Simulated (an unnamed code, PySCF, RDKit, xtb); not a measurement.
# CH6N+: a search for the lowest isomer

Given the formula CH6N+ (charge +1) and nothing else, which arrangement of the atoms is the most stable in the gas at 298.15 K, and what are its properties?

The funnel: GFN2-xTB relaxations, single points with a density functional, relaxations at B3LYP/6-31G*, harmonic vibrations, and a last energy at a higher level. All values are calculated.

### 1 Candidates

All bonding patterns within simple valence rules are listed by program: one Lewis structure each, at most two rings and one unusual centre or charged pair. O–O, O–halogen and N–halogen bonds and N–N–N chains are not drawn. That gives 1 candidate.

| label | SMILES | spin |
| --- | --- | --- |
| c600 | C[NH3+] | singlet |

Candidates are built by distance geometry, with a force field where one applies, in up to four conformers (letters a to d).

### 2 Cheap relaxation of all starts

All 1 starts are relaxed the same way. One of them, c600a (enumerated, embedded by distance geometry and MMFF94), in full:

start.xyz reads:

```xyz
8
c600a
C     -1.596401     0.072191     0.750576
N     -2.662371    -0.879085     0.916680
H     -0.854368    -0.282867     0.026286
H     -1.096261     0.226067     1.727046
H     -2.038333     1.044827     0.382909
H     -3.386362    -0.564788     1.647686
H     -2.351153    -1.808907     1.253797
H     -3.157690    -1.059273    -0.001316
```

The run is started by

```
$ xtb start.xyz --gfn 2 --opt --chrg 1
```

What it wrote, cut to the lines that bear on the results:

```text
* xtb version 6.7.1
[...]
          :  # basis functions                  14          :
[...]
          :  # electrons                        14          :
[...]
          :  Hamiltonian                  GFN2-xTB          :
[...]
          :  net charge                          1          :
          :  unpaired electrons                  0          :
[...]
   *** convergence criteria satisfied after 9 iterations ***
[...]
   *** GEOMETRY OPTIMIZATION CONVERGED AFTER 6 ITERATIONS ***
[...]
   *** convergence criteria satisfied after 3 iterations ***
[...]
         ::                     SUMMARY                     ::
         :::::::::::::::::::::::::::::::::::::::::::::::::::::
         :: total energy              -7.666304511832 Eh    ::
         :: gradient norm              0.000079043328 Eh/a0 ::
         :: HOMO-LUMO gap             11.110912740190 eV    ::
         ::.................................................::
         :: SCC energy                -7.775510065945 Eh    ::
         :: -> isotropic ES            0.119643822598 Eh    ::
         :: -> anisotropic ES         -0.012201480419 Eh    ::
         :: -> anisotropic XC          0.007634837615 Eh    ::
         :: -> dispersion             -0.001377994647 Eh    ::
         :: repulsion energy           0.109205554113 Eh    ::
         :: add. restraining           0.000000000000 Eh    ::
         :: total charge               1.000000000000 e     ::
         :::::::::::::::::::::::::::::::::::::::::::::::::::::
[...]
         7        2.0000           -0.6852854             -18.6476 (HOMO)
         8                         -0.2769668              -7.5367 (LUMO)
[...]
          | TOTAL ENERGY               -7.666304511832 Eh   |
          | GRADIENT NORM               0.000079043328 Eh/α |
          | HOMO-LUMO GAP              11.110912740190 eV   |
           -------------------------------------------------
[...]
```

### 3 What the search left

1 of the 1 relaxations converged. 1 distinct structure remains:

| label | start | SMILES after | spin | energy (kcal/mol) |
| --- | --- | --- | --- | --- |
| c600a | drawn | C[NH3+] | singlet | 0.0 |

### 4 Screening with a density functional

A choice of the minima (the low ones first, few conformers of a pattern, up to a cap) and the lowest that fell apart get a single point at r2SCAN-D4/def2-SVP on the tight-binding geometry, and one at HF/STO-3G for comparison. The lowest singlets are also tried as triplets at the same geometry (label ending in t). The first, c600a:

input.yaml reads:

```yaml
crystal:
  periodic: [false, false, false]
  atoms:
    - {symbol: C, position_ang: [-1.598261, 0.083886, 0.756893]}
    - {symbol: "N", position_ang: [-2.694798, -0.903455, 0.920112]}
    - {symbol: H, position_ang: [-0.872199, -0.280356, 0.033472]}
    - {symbol: H, position_ang: [-1.096088, 0.244992, 1.708248]}
    - {symbol: H, position_ang: [-1.998786, 1.032362, 0.405837]}
    - {symbol: H, position_ang: [-3.384696, -0.565692, 1.604754]}
    - {symbol: H, position_ang: [-2.322591, -1.804007, 1.250542]}
    - {symbol: H, position_ang: [-3.175520, -1.059565, 0.023805]}
basis:
  gaussian:
    orbitals: def2-SVP
total_charge: 1
hamiltonian:
  xc: r2scan
  dispersion: d4
scf:
  lower_state_search: off
```

The run is started by

```
$ dft run input.yaml --threads 1 --pin off --max-ram 2610MiB --events-out events.jsonl --progress --plain --runs-dir runs
```

What it wrote, cut to the lines that bear on the results:

```text
Warning: RAYON_NUM_THREADS=1 ignored (pool sized by the plan → 1); use --threads N
Functional definition: r2SCAN
  name "r2SCAN"
[...]
678 factors; their error is unknown
[...]
mean field -2614.44902539 eV, -96.0792295460 hartree, gradient 1.8e-6 eV, S^2 0.000000; 0 other end points of the search recorded, 0 dependent functions left out
reference -2614.44903259 eV, -96.0792298103 hartree; 9, 9 occupied and 49, 49 virtual orbitals, 678 factors
Total energy: -2614.46114018 eV, -96.0796747563 hartree
Checks for a lower state left out: stability, starts, cluster_reference, orbital_swaps, neighbouring_geometries, increment
```

It took 1.3 s on 1 thread of AMD EPYC 7R43 (Zen 3), shared host.

Relative energies in kcal/mol, each column from its lowest structure that stays in one piece:

| label | SMILES | spin | GFN2-xTB | HF/STO-3G | r2SCAN-D4/def2-SVP |
| --- | --- | --- | --- | --- | --- |
| c600a | C[NH3+] | singlet | 0.0 | 0.0 | 0.0 |
| c600at | C[NH3+] | triplet | – | – | 248.5 |

### 5 Third filter: density-functional geometries

2 candidates are relaxed at B3LYP/6-31G* (chosen among the lowest in one piece, with other spins of them); 1 did not finish. The first, c600a:

start.xyz reads:

```xyz
8
CH6N
C     -1.598261     0.083886     0.756893
N     -2.694798    -0.903455     0.920112
H     -0.872199    -0.280356     0.033472
H     -1.096088     0.244992     1.708248
H     -1.998786     1.032362     0.405837
H     -3.384696    -0.565692     1.604754
H     -2.322591    -1.804007     1.250542
H     -3.175520    -1.059565     0.023805
```

input.py reads:

```python
from pyscf import gto, dft
from pyscf.geomopt.geometric_solver import kernel as optimise

mol = gto.Mole()
mol.atom = 'start.xyz'
mol.verbose = 3
mol.basis = '6-31g*'
mol.spin = 0
mol.max_memory = 1860
mol.charge = 1
mol.build()

ks = dft.RKS(mol, xc='b3lyp')
ks = ks.density_fit(auxbasis='def2-universal-jkfit')
ks.conv_tol = 1e-10
ks.grids.level = 4
ks.max_cycle = 100
converged, mol_eq = optimise(ks, maxsteps=100, convergence_set='GAU_TIGHT')
print('converged:', converged)
print(mol_eq.tostring())

ks.reset(mol_eq)
mol = mol_eq
ks.kernel()
if not ks.converged:
    ks = ks.newton().run(ks.mo_coeff, ks.mo_occ)
e_final = ks.e_tot
print('Final energy', e_final)
```

The run is started by

```
$ OMP_NUM_THREADS=1 python input.py
```

What it wrote:

```text
#|     Arguments passed to driver run_optimizer():      |#
convergence_set           GAU_TIGHT
maxiter                   100
----------------------------------------------------------
Custom engine selected.
Bonds will be generated from interatomic distances less than 1.20 times sum of covalent radii
24 internal coordinates being used (instead of 24 Cartesians)
Internal coordinate system (atoms numbered from 1):
Distance 1-2
Distance 1-3
Distance 1-4
Distance 1-5
Distance 2-6
Distance 2-7
Distance 2-8
Angle 2-1-3
Angle 2-1-4
Angle 2-1-5
Angle 3-1-4
Angle 3-1-5
Angle 4-1-5
Angle 1-2-6
Angle 1-2-7
Angle 1-2-8
Angle 6-2-7
Angle 6-2-8
Angle 7-2-8
Dihedral 3-1-2-6
Dihedral 3-1-2-7
Dihedral 3-1-2-8
Dihedral 4-1-2-6
Dihedral 4-1-2-7
Dihedral 4-1-2-8
Dihedral 5-1-2-6
Dihedral 5-1-2-7
Dihedral 5-1-2-8
Translation-X 1-8
Translation-Y 1-8
Translation-Z 1-8
Rotation-A 1-8
Rotation-B 1-8
Rotation-C 1-8
> ===== Optimization Info: ====
> Job type: Energy minimization
> Maximum number of optimization cycles: 100
> Initial / maximum trust radius (Angstrom): 0.100 / 0.300
> Convergence Criteria:
> Will converge when all 5 criteria are reached:
>  |Delta-E| < 1.00e-06
>  RMS-Grad  < 1.00e-05
>  Max-Grad  < 1.50e-05
>  RMS-Disp  < 4.00e-05
>  Max-Disp  < 6.00e-05
> === End Optimization Info ===

Geometry optimization cycle 1
Cartesian coordinates (Angstrom)
 Atom        New coordinates             dX        dY        dZ
   C  -1.598261   0.083886   0.756893    0.000000  0.000000  0.000000
   N  -2.694798  -0.903455   0.920112    0.000000  0.000000  0.000000
   H  -0.872199  -0.280356   0.033472    0.000000  0.000000  0.000000
[... 4 lines of this table left out ...]
   H  -3.175520  -1.059565   0.023805    0.000000  0.000000 -0.000000

WARN: Mole.unit (angstrom) is changed to Bohr

converged SCF energy = -96.2121633304679
--------------- DFRKS_Scanner gradients ---------------
         x                y                z
0 C    -0.0161222057    -0.0145391488     0.0023949203
1 N     0.0036428692     0.0032535614    -0.0005013747
2 H     0.0003902526     0.0035894734     0.0019082556
[... 4 lines of this table left out ...]
7 H     0.0019309085     0.0022576624    -0.0021409397
----------------------------------------------
cycle 1: E = -96.2121633305  dE = -96.2122  norm(grad) = 0.0243159
Step    0 : Gradient = 8.597e-03/2.184e-02 (rms/max) Energy = -96.2121633305
Hessian Eigenvalues: 2.30000e-02 5.00000e-02 5.00000e-02 ... 4.29335e-01 4.29373e-01 4.29419e-01

Geometry optimization cycle 2
Cartesian coordinates (Angstrom)
 Atom        New coordinates             dX        dY        dZ
   C  -1.578579   0.101605   0.753977    0.019682  0.017719 -0.002916
   N  -2.691692  -0.900656   0.919635    0.003106  0.002799 -0.000477
   H  -0.863427  -0.283405   0.025438    0.008772 -0.003049 -0.008034
[... 4 lines of this table left out ...]
   H  -3.185113  -1.070677   0.033697   -0.009593 -0.011112  0.009892
converged SCF energy = -96.2130673515946
--------------- DFRKS_Scanner gradients ---------------
         x                y                z
0 C    -0.0053883425    -0.0048549914     0.0008006150
1 N     0.0025663774     0.0023179745    -0.0003768284
2 H     0.0010886099     0.0008301671    -0.0002460012
[... 4 lines of this table left out ...]
7 H    -0.0000149634    -0.0000990259     0.0003167680
----------------------------------------------
cycle 2: E = -96.2130673516  dE = -0.000904021  norm(grad) = 0.00845439
Step    1 : Displace = 1.630e-02/2.664e-02 (rms/max) Trust = 1.000e-01 (=) Grad = 2.989e-03/7.297e-03 (rms/max) E (change) = -96.2130673516 (-9.040e-04) Quality = 1.160
Hessian Eigenvalues: 2.29998e-02 5.00000e-02 5.00000e-02 ... 4.29351e-01 4.29400e-01 4.30697e-01

Geometry optimization cycle 3
Cartesian coordinates (Angstrom)
 Atom        New coordinates             dX        dY        dZ
   C  -1.572774   0.106837   0.753114    0.005805  0.005232 -0.000863
   N  -2.691060  -0.900112   0.919531    0.000632  0.000544 -0.000104
   H  -0.865111  -0.287863   0.023795   -0.001684 -0.004458 -0.001644
[... 4 lines of this table left out ...]
   H  -3.184304  -1.069937   0.033071    0.000810  0.000741 -0.000626
converged SCF energy = -96.2131392186844
--------------- DFRKS_Scanner gradients ---------------
         x                y                z
0 C    -0.0008613182    -0.0007736012     0.0001278980
1 N     0.0015443865     0.0013917095    -0.0002307799
2 H     0.0000476306    -0.0001598391    -0.0001240436
[... 4 lines of this table left out ...]
7 H    -0.0001959777    -0.0001606938    -0.0000015991
----------------------------------------------
cycle 3: E = -96.2131392187  dE = -7.18671e-05  norm(grad) = 0.00246059
Step    2 : Displace = 4.233e-03/7.856e-03 (rms/max) Trust = 1.414e-01 (+) Grad = 8.699e-04/2.092e-03 (rms/max) E (change) = -96.2131392187 (-7.187e-05) Quality = 1.082
Hessian Eigenvalues: 2.29981e-02 4.99999e-02 5.00000e-02 ... 4.29351e-01 4.29400e-01 4.33059e-01

Geometry optimization cycle 4
Cartesian coordinates (Angstrom)
 Atom        New coordinates             dX        dY        dZ
   C  -1.572009   0.107520   0.752999    0.000765  0.000683 -0.000114
   N  -2.692416  -0.901353   0.919725   -0.001356 -0.001241  0.000194
   H  -0.864625  -0.287075   0.023841    0.000486  0.000788  0.000047
[... 4 lines of this table left out ...]
   H  -3.184748  -1.070355   0.032768   -0.000444 -0.000418 -0.000302
converged SCF energy = -96.2131442931214
--------------- DFRKS_Scanner gradients ---------------
         x                y                z
0 C     0.0000011537     0.0000010482    -0.0000000036
1 N     0.0002847869     0.0002565319    -0.0000430025
2 H    -0.0000175954     0.0000153682     0.0000266177
[... 4 lines of this table left out ...]
7 H    -0.0000998708    -0.0000765014    -0.0000106589
----------------------------------------------
cycle 4: E = -96.2131442931  dE = -5.07444e-06  norm(grad) = 0.000447817
Step    3 : Displace = 1.022e-03/1.855e-03 (rms/max) Trust = 2.000e-01 (+) Grad = 1.583e-04/3.857e-04 (rms/max) E (change) = -96.2131442931 (-5.074e-06) Quality = 1.091
Hessian Eigenvalues: 2.29797e-02 4.99993e-02 5.00000e-02 ... 4.29351e-01 4.29400e-01 4.30251e-01

Geometry optimization cycle 5
Cartesian coordinates (Angstrom)
 Atom        New coordinates             dX        dY        dZ
   C  -1.572094   0.107440   0.753011   -0.000085 -0.000080  0.000012
   N  -2.692643  -0.901577   0.919752   -0.000227 -0.000224  0.000027
   H  -0.864755  -0.287215   0.023765   -0.000130 -0.000140 -0.000076
[... 4 lines of this table left out ...]
   H  -3.184468  -1.070166   0.032555    0.000279  0.000189 -0.000213
converged SCF energy = -96.213144541533
--------------- DFRKS_Scanner gradients ---------------
         x                y                z
0 C     0.0000172349     0.0000155669    -0.0000025159
1 N     0.0000117245     0.0000106716    -0.0000017926
2 H    -0.0000000400    -0.0000064681     0.0000007455
[... 4 lines of this table left out ...]
7 H    -0.0000098496    -0.0000028135    -0.0000012418
----------------------------------------------
cycle 5: E = -96.2131445415  dE = -2.48412e-07  norm(grad) = 3.51925e-05
Step    4 : Displace = 2.988e-04/3.879e-04 (rms/max) Trust = 2.828e-01 (+) Grad = 1.244e-05/2.336e-05 (rms/max) E (change) = -96.2131445415 (-2.484e-07) Quality = 1.055
Hessian Eigenvalues: 2.27075e-02 4.99865e-02 5.00000e-02 ... 4.26970e-01 4.29351e-01 4.29400e-01

Geometry optimization cycle 6
Cartesian coordinates (Angstrom)
 Atom        New coordinates             dX        dY        dZ
   C  -1.572122   0.107412   0.753014   -0.000028 -0.000029  0.000003
   N  -2.692648  -0.901598   0.919746   -0.000005 -0.000022 -0.000006
   H  -0.864778  -0.287174   0.023738   -0.000023  0.000041 -0.000027
[... 4 lines of this table left out ...]
   H  -3.184402  -1.070194   0.032522    0.000066 -0.000028 -0.000033
converged SCF energy = -96.2131445454488
--------------- DFRKS_Scanner gradients ---------------
         x                y                z
0 C     0.0000009221     0.0000008562    -0.0000001280
1 N    -0.0000024770    -0.0000020240     0.0000004389
2 H     0.0000015877    -0.0000015313     0.0000021909
[... 4 lines of this table left out ...]
7 H    -0.0000018994     0.0000028814     0.0000009667
----------------------------------------------
cycle 6: E = -96.2131445454  dE = -3.91577e-09  norm(grad) = 8.67049e-06
Step    5 : Displace = 5.167e-05/5.964e-05 (rms/max) Trust = 3.000e-01 (+) Grad = 3.065e-06/3.584e-06 (rms/max) E (change) = -96.2131445454 (-3.916e-09) Quality = 1.258
Hessian Eigenvalues: 1.22126e-02 4.96083e-02 5.00000e-02 ... 4.29351e-01 4.29400e-01 4.38327e-01

Geometry optimization cycle 7
Cartesian coordinates (Angstrom)
 Atom        New coordinates             dX        dY        dZ
   C  -1.572126   0.107403   0.753014   -0.000003 -0.000008 -0.000001
   N  -2.692632  -0.901613   0.919733    0.000016 -0.000015 -0.000013
   H  -0.864804  -0.287120   0.023682   -0.000026  0.000054 -0.000056
[... 4 lines of this table left out ...]
   H  -3.184316  -1.070258   0.032482    0.000086 -0.000064 -0.000039
converged SCF energy = -96.2131445477587
--------------- DFRKS_Scanner gradients ---------------
         x                y                z
0 C    -0.0000059475    -0.0000053463     0.0000008748
1 N    -0.0000062358    -0.0000053658     0.0000010546
2 H     0.0000018620     0.0000003540     0.0000024902
[... 4 lines of this table left out ...]
7 H     0.0000011783     0.0000046146     0.0000015973
----------------------------------------------
cycle 7: E = -96.2131445478  dE = -2.30992e-09  norm(grad) = 1.53919e-05
Step    6 : Displace = 7.018e-05/8.405e-05 (rms/max) Trust = 3.000e-01 (=) Grad = 5.442e-06/8.294e-06 (rms/max) E (change) = -96.2131445478 (-2.310e-09) Quality = 1.550
Hessian Eigenvalues: 3.05180e-03 4.93762e-02 5.00000e-02 ... 4.29351e-01 4.29400e-01 4.68484e-01

Geometry optimization cycle 8
Cartesian coordinates (Angstrom)
 Atom        New coordinates             dX        dY        dZ
   C  -1.572104   0.107406   0.753006    0.000021  0.000002 -0.000008
   N  -2.692564  -0.901652   0.919686    0.000067 -0.000039 -0.000047
   H  -0.864872  -0.286953   0.023499   -0.000068  0.000167 -0.000183
[... 4 lines of this table left out ...]
   H  -3.184055  -1.070477   0.032366    0.000260 -0.000219 -0.000117
converged SCF energy = -96.2131445522163
--------------- DFRKS_Scanner gradients ---------------
         x                y                z
0 C    -0.0000128444    -0.0000115814     0.0000018767
1 N    -0.0000091055    -0.0000079112     0.0000015525
2 H     0.0000016901     0.0000025231     0.0000018936
[... 4 lines of this table left out ...]
7 H     0.0000046438     0.0000053256     0.0000017792
----------------------------------------------
cycle 8: E = -96.2131445522  dE = -4.4576e-09  norm(grad) = 2.55126e-05
Step    7 : Displace = 2.162e-04/2.594e-04 (rms/max) Trust = 3.000e-01 (=) Grad = 9.020e-06/1.740e-05 (rms/max) E (change) = -96.2131445522 (-4.458e-09) Quality = 1.207
Hessian Eigenvalues: 2.01257e-03 4.93207e-02 5.00000e-02 ... 4.29351e-01 4.29400e-01 4.68789e-01

Geometry optimization cycle 9
Cartesian coordinates (Angstrom)
 Atom        New coordinates             dX        dY        dZ
   C  -1.572068   0.107425   0.752997    0.000037  0.000019 -0.000009
   N  -2.692503  -0.901675   0.919647    0.000061 -0.000024 -0.000038
   H  -0.864904  -0.286838   0.023372   -0.000032  0.000115 -0.000127
[... 4 lines of this table left out ...]
   H  -3.183882  -1.070635   0.032287    0.000174 -0.000158 -0.000078
converged SCF energy = -96.2131445539605
--------------- DFRKS_Scanner gradients ---------------
         x                y                z
0 C    -0.0000075657    -0.0000068211     0.0000011019
1 N    -0.0000052895    -0.0000044999     0.0000009478
2 H     0.0000004888     0.0000017429     0.0000009221
[... 4 lines of this table left out ...]
7 H     0.0000030331     0.0000027687     0.0000009382
----------------------------------------------
cycle 9: E = -96.213144554  dE = -1.74418e-09  norm(grad) = 1.48895e-05
Step    8 : Displace = 1.427e-04/1.711e-04 (rms/max) Trust = 3.000e-01 (=) Grad = 5.264e-06/1.025e-05 (rms/max) E (change) = -96.2131445540 (-1.744e-09) Quality = 1.078
Hessian Eigenvalues: 1.98230e-03 4.89312e-02 5.00000e-02 ... 4.29351e-01 4.29400e-01 4.38530e-01

Geometry optimization cycle 10
Cartesian coordinates (Angstrom)
 Atom        New coordinates             dX        dY        dZ
   C  -1.572041   0.107441   0.752991    0.000026  0.000016 -0.000006
   N  -2.692468  -0.901686   0.919626    0.000035 -0.000010 -0.000021
   H  -0.864898  -0.286796   0.023331    0.000006  0.000042 -0.000041
[... 4 lines of this table left out ...]
   H  -3.183820  -1.070692   0.032257    0.000062 -0.000057 -0.000030
converged SCF energy = -96.2131445542531
--------------- DFRKS_Scanner gradients ---------------
         x                y                z
0 C    -0.0000013206    -0.0000011808     0.0000001914
1 N    -0.0000017019    -0.0000012912     0.0000003612
2 H     0.0000000529     0.0000001890    -0.0000000961
[... 4 lines of this table left out ...]
7 H     0.0000005907     0.0000005485     0.0000000319
----------------------------------------------
cycle 10: E = -96.2131445543  dE = -2.92687e-10  norm(grad) = 3.25269e-06
Step    9 : Displace = 4.150e-05/4.962e-05 (rms/max) Trust = 3.000e-01 (=) Grad = 1.150e-06/2.167e-06 (rms/max) E (change) = -96.2131445543 (-2.927e-10) Quality = 0.724
Hessian Eigenvalues: 2.17216e-03 4.26649e-02 5.00000e-02 ... 4.29351e-01 4.29400e-01 4.35544e-01

Geometry optimization cycle 11
Cartesian coordinates (Angstrom)
 Atom        New coordinates             dX        dY        dZ
   C  -1.572031   0.107447   0.752988    0.000011  0.000006 -0.000003
   N  -2.692451  -0.901691   0.919616    0.000018 -0.000005 -0.000011
   H  -0.864883  -0.286785   0.023331    0.000016  0.000011 -0.000000
[... 4 lines of this table left out ...]
   H  -3.183805  -1.070699   0.032247    0.000015 -0.000007 -0.000010
converged SCF energy = -96.2131445542567
--------------- DFRKS_Scanner gradients ---------------
         x                y                z
0 C     0.0000003401     0.0000003254    -0.0000000470
1 N     0.0000006914     0.0000008233    -0.0000000301
2 H    -0.0000003903    -0.0000001104     0.0000000655
[... 4 lines of this table left out ...]
7 H    -0.0000003680    -0.0000002761     0.0000002172
----------------------------------------------
cycle 11: E = -96.2131445543  dE = -3.56692e-12  norm(grad) = 1.60196e-06
Step   10 : Displace = 4.639e-06/5.573e-06 (rms/max) Trust = 3.000e-01 (=) Grad = 5.664e-07/1.076e-06 (rms/max) E (change) = -96.2131445543 (-3.567e-12) Quality = 0.071
Hessian Eigenvalues: 2.17216e-03 4.26649e-02 5.00000e-02 ... 4.29351e-01 4.29400e-01 4.35544e-01
Converged! =D

converged: True
C          -1.57203061        0.10744734        0.75298836
N          -2.69245055       -0.90169097        0.91961551
H          -0.86488265       -0.28678507        0.02333143
[... 4 lines of this table left out ...]
H          -3.18380515       -1.07069870        0.03224716
converged SCF energy = -96.2131445542569
Final energy -96.21314455425691
```

Energy change by step (eV): 0.0000, -0.0246, -0.0266, -0.0267, -0.0267, -0.0267, -0.0267, -0.0267, -0.0267, -0.0267, -0.0267.

After the run. Bond lengths: C1–N2 1.517 Å, C1–H3 1.090 Å, C1–H4 1.090 Å, C1–H5 1.090 Å, N2–H6 1.028 Å, N2–H7 1.028 Å, N2–H8 1.028 Å. Some angles: C1–N2–H6 111.6°, C1–N2–H7 111.6°, C1–N2–H8 111.6°, N2–C1–H3 108.2°, N2–C1–H4 108.2°, N2–C1–H5 108.2°, H6–N2–H7 107.3°, H6–N2–H8 107.3°, H7–N2–H8 107.3°, H3–C1–H4 110.7°.

(Part 1 of 2 ends here.)
